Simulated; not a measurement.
in.yaml

```yaml
crystal:
  periodic: [false, false, false]
  atoms:
    - {symbol: Si, position_ang: [0.008368, 0.070728, -0.079899]}
    - {symbol: H, position_ang: [-0.156506, -1.214045, -0.813037]}
    - {symbol: H, position_ang: [0.359435, -0.350734, 1.510569]}
    - {symbol: H, position_ang: [-0.436098, -0.406004, 1.528783]}
basis:
  gaussian: {orbitals: "6-31++G**"}
total_charge: 1
magnetization: {spin_polarized: false, initial_magnetization: 2}
hamiltonian: {pseudopotentials: {relativity: scalar}}
correlation: {method: bccd, electrons: valence}
output: {forces: true}
```

```sh
$ dft run in.yaml --threads 1 --pin off --events-out ev --progress --plain --max-ram 2393MiB
```

The program prints:

```
361 factors; integrals over basis functions are off by at most 1.2e-3 eV
mean field evaluation 1: about -7911.4613 eV, gradient 8.8e0 eV
mean field evaluation 2: about -7911.4668 eV, gradient 8.8e0 eV
mean field evaluation 4: about -7912.3326 eV, gradient 7.7e-1 eV
mean field evaluation 8: about -7912.3460 eV, gradient 1.9e-3 eV
mean field -7912.34599652 eV, -290.7733521913 hartree, gradient 2.3e-6 eV, S^2 2.000000; 0 other end points of the search recorded, 0 dependent functions left out
mean field evaluation 16: about -7911.4920 eV, gradient 7.8e0 eV
5 core orbitals not correlated: weight in the atoms' cores, before any rotation towards them, 1.000 or more for the frozen orbitals, at most 0.000 for the correlated occupied ones
reference -7912.34599652 eV, -290.7733521913 hartree; 4, 2 occupied and 32, 34 virtual orbitals, 361 factors
second order -1.98743923 eV of doubles, -0.02743749 eV of singles
cycle   1  -2.42220092 eV  change   -4.1e-1 eV  update   5.0e-2
cycle   2  -2.58723544 eV  change   -1.7e-1 eV  update   2.3e-2
cycle   3  -2.59519370 eV  change   -8.0e-3 eV  update   9.5e-3
cycle   4  -2.59525614 eV  change   -6.2e-5 eV  update   3.4e-3
cycle   5  -2.59442742 eV  change    8.3e-4 eV  update   1.1e-3
cycle   6  -2.59447821 eV  change   -5.1e-5 eV  update   4.2e-4
cycle   7  -2.59464253 eV  change   -1.6e-4 eV  update   1.6e-4
cycle   8  -2.59458370 eV  change    5.9e-5 eV  update   5.3e-5
cycle   9  -2.59457889 eV  change    4.8e-6 eV  update   1.8e-5
cycle  10  -2.59458765 eV  change   -8.8e-6 eV  update   5.6e-6
cycle  11  -2.59458840 eV  change   -7.5e-7 eV  update   1.9e-6
cycle  12  -2.59458764 eV  change    7.5e-7 eV  update   6.4e-7
the calculation of the forces begins
Total energy: -7914.94058416 eV, -290.8687015284 hartree
Relativity: scalar
Atom 0 at     0.008368     0.070728    -0.079899 Å, force    -0.200903    -0.123894    -0.299831 eV/Å
Atom 1 at    -0.156506    -1.214045    -0.813037 Å, force     0.094461     0.171124     0.085884 eV/Å
Atom 2 at     0.359435    -0.350734     1.510569 Å, force     0.503254    -0.172298     0.254001 eV/Å
Atom 3 at    -0.436098    -0.406004     1.528783 Å, force    -0.396811     0.125068    -0.040053 eV/Å
Dipole moment:    -0.003706    -0.052414     0.266715 e Å
```

Forces (eV/Å):
```
Si  -0.201 -0.124 -0.300
H    0.094  0.171  0.086
H    0.503 -0.172  0.254
H   -0.397  0.125 -0.040
```

Ran on 1 thread of Arm Neoverse V2, shared host: 1.3 s wall, 0.18 GiB peak host memory.
